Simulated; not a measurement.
## Reading a saddle point

A first-order saddle point of CH₆N₂O, closed shell, PBE0-D4/def2-TZVP, with one imaginary mode of 641i cm⁻¹:

| atom | x (Å) | y (Å) | z (Å) |
| --- | --- | --- | --- |
| H1 | -0.5923 | 0.7415 | 0.1080 |
| N2 | 0.5033 | 0.3283 | 1.0902 |
| C3 | 1.0594 | -0.7242 | 0.5491 |
| H4 | 1.8943 | -1.2216 | 1.0725 |
| O5 | 0.7070 | -1.2313 | -0.5563 |
| H6 | -0.3821 | -0.3858 | -0.9961 |
| N7 | -1.0835 | 0.4883 | -0.8728 |
| H8 | 0.9216 | 0.5824 | 1.9732 |
| H9 | -0.9723 | 1.2019 | -1.5816 |
| H10 | -2.0554 | 0.2206 | -0.7861 |

Program: an electronic-structure code. Basis: def2-TZVPP and def2-QZVPP. Cores are frozen in the correlated methods. Extrapolation: Hartree–Fock as exp(−7.88 √X), correlation as X^−2.97.

**Question.** Which contacts change along the imaginary mode, and what lies on either side? (A judgement: the text doesn't fix the answer.)

**Answer.** By the calculation: The step is CH₃NO ([NH2][CH][O]) + NH₃ → CH₃NO ([NH][CH][OH]) + NH₃, with the molecules in contact on both sides. Shortening one way: H1–N7, O5–H6; lengthening the same way: H1–N2, H6–N7.
| pair | one side (Å) | saddle (Å) | other side (Å) |
| --- | --- | --- | --- |
| H1–N7 | 1.99 | 1.13 | 1.02 |
| O5–H6 | 2.22 | 1.45 | 1.01 |
| H1–N2 | 1.02 | 1.53 | 2.24 |
| H6–N7 | 1.02 | 1.13 | 1.71 |

**Question.** Which side is lower, and how far does the saddle lie above each? (An estimate is asked for; the value comes from the calculation.)

**Answer.** By the calculation: The side with H1–N2, H6–N7 short is lower by 34.4 kJ/mol; the saddle lies 89.3 kJ/mol above it and 54.9 kJ/mol above the other (CCSD(T) at an estimated basis limit (MP2 extrapolated from triple and quadruple zeta, plus CCSD(T) − MP2 in triple zeta); electronic energies).

The T1 diagnostic stays at or below 0.015.

Labels in which every atom is bracketed show which atoms are joined, not bond orders.

For scale, one of the runs: CCSD(T)/def2-TZVPP, 208 basis functions (an equivalent command: `dft run in.yaml --threads 4`). Hardware: 4 CPU threads, shared host. Wall time 44 s; peak host memory 3 GiB.
